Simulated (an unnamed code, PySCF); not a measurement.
Cohesive energy (eV/atom) of solids drawn from the class of tetrahedrally bonded semiconductors and semimetals, at two levels: PBE and r²SCAN, both in the unnamed code (PAW).

```csv
solid,PBE,r²SCAN,shift (eV/atom)
zinc-blende GaN (metastable phase),4.39,4.46,+0.07
zinc-blende CuI,2.56,2.77,+0.21
zinc-blende InSb,2.63,2.72,+0.09
zinc-blende InAs,2.88,3.03,+0.15
zinc-blende GaSb,2.82,2.93,+0.11
zinc-blende HgTe,1.47,1.57,+0.10
```

The shifts run from +0.07 eV/atom to +0.21 eV/atom.

r²SCAN is the larger in all 6 rows.

The unnamed code's runs of these crystals have no spin polarisation.

Spin–orbit coupling is left out, also for the solids with elements from indium on (zinc-blende CuI, zinc-blende InSb, zinc-blende InAs, zinc-blende GaSb, zinc-blende HgTe); its size isn't shown.

Free atoms are spin-polarised, in the lowest state found; at levels without +SOC their spin–orbit coupling is left out. The solid named is at each level's own relaxed cell; a reference phase can be a single point on another level's cell. The unnamed code's density-functional and Hartree–Fock values are scalar-relativistic unless marked +SOC, with PAW data made under PBE.

The unnamed code is a first-principles code.
